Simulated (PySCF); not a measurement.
Species: C₃H₃N.
Atom-mapped SMILES: `[C-:1]#[N+:2][CH:3]=[CH2:4]` (hydrogens: H5 on C3; H6, H7 on C4)

A linear-response calculation (PySCF, def2-SVPD basis, gas phase, vertical, core orbitals frozen in the response) gave these numbers; the functional is withheld.

Orbital energies (eV): HOMO-3 -11.88, HOMO-2 -10.18, HOMO-1 -8.92, HOMO -8.22, LUMO -1.46, LUMO+1 0.21, LUMO+2 1.08.

```json
{"state": "S1", "E (eV)": "6.29", "f": "0.023", "main configurations (H = HOMO, L = LUMO)": "H-1→L (100%)"}
{"state": "S2", "E (eV)": "6.45", "f": "0.389", "main configurations (H = HOMO, L = LUMO)": "H→L (92%)"}
{"state": "S3", "E (eV)": "6.72", "f": "0.0011", "main configurations (H = HOMO, L = LUMO)": "H→L+1 (60%), H-2→L (36%)"}
{"state": "S4", "E (eV)": "6.86", "f": "0.0015", "main configurations (H = HOMO, L = LUMO)": "H-2→L (63%), H→L+1 (36%)"}
{"state": "S5", "E (eV)": "7.90", "f": "0.028", "main configurations (H = HOMO, L = LUMO)": "H→L+2 (93%)"}
{"state": "S6", "E (eV)": "7.92", "f": "0.052", "main configurations (H = HOMO, L = LUMO)": "H-1→L+1 (96%)"}
```

Triplets (Tamm–Dancoff): T1 3.72 eV, H→L (96%); T2 4.86 eV, H-1→L (86%), H-1→L+4 (14%); T3 5.62 eV, H-1→L+1 (79%), H-1→L+2 (14%); T4 6.27 eV, H-2→L (45%), H→L+1 (45%).

Vertical ionisation energy by ΔSCF with the same functional: 10.52 eV. Mean static polarisability: 43.4 au.

Problem. Name the functional.
A. wB97X-D
B. HF
C. PBE
D. PBE0

Solution. D. PBE0 is a global hybrid with 25% exact exchange. In this run −ε(HOMO) = 8.22 eV differs from the ΔSCF value by -2.30 eV, and S1 differs from the orbital gap of 6.76 eV by -0.47 eV. The ratio −ε(HOMO)/IP is 0.78. Small neutral molecules mostly give 0.7 to 0.83 with PBE0, 0.5 to 0.7 with PBE, 0.89 to 0.99 with wB97X-D; with Hartree–Fock the ratio is 1 or more (Koopmans' value less the relaxation energy is the ΔSCF value). The other options: PBE, a GGA without exact exchange; HF, time-dependent Hartree–Fock, 100% exact exchange; wB97X-D, range-separated, 22% exact exchange at short range and 100% at long range (ω = 0.2 bohr⁻¹).

Method used: TDDFT PBE0/def2-SVPD, vertical, gas phase, core orbitals frozen in the response (PySCF 2.14.0, density-fitted response routines). Isolated species at its PBE0-D3(BJ)/def2-SVP geometry, gas phase.

The TDDFT PBE0/def2-SVPD run behind this (7 atoms in its input) took 18 s of wall time on one thread of Arm Neoverse V1, with a peak memory of 0.47 GiB. The host was shared, so the time is rough.
